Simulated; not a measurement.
C2H2O, SMILES `[CH]C=O` (excited singlet) (charge 0, multiplicity 1). This singlet is an excited state, 0.25 eV above the relaxed triplet at the level frozen-core fic-MRCISD+Q@CASSCF(2e,2o)/cc-pVTZ.

Cartesian coordinates (Å):
SMILES: [CH]C=O
```xyz
5

C      0.8502     0.0201     0.2716
C     -0.4699    -0.2062     0.1177
O     -0.6923     1.0312     0.0129
H      1.5144     0.1672    -0.5755
H     -1.2024    -1.0123     0.1733
```
Charge 0, spin multiplicity 1.

The restricted HF start is unstable towards unrestricted orbitals.

Question: Give the natural occupations of the active orbitals, the CASSCF energy and the corrected energy for frozen-core SC-NEVPT2@CASSCF(2e,2o)/cc-pVTZ // PBE0-D3(BJ)/def2-TZVP.

Answer: 
```json
{
  "natural_occupations": "1.92, 0.08",
  "CASSCF energy": "-151.6731 Ha",
  "corrected_energy": "-152.1945 Ha"
}
```
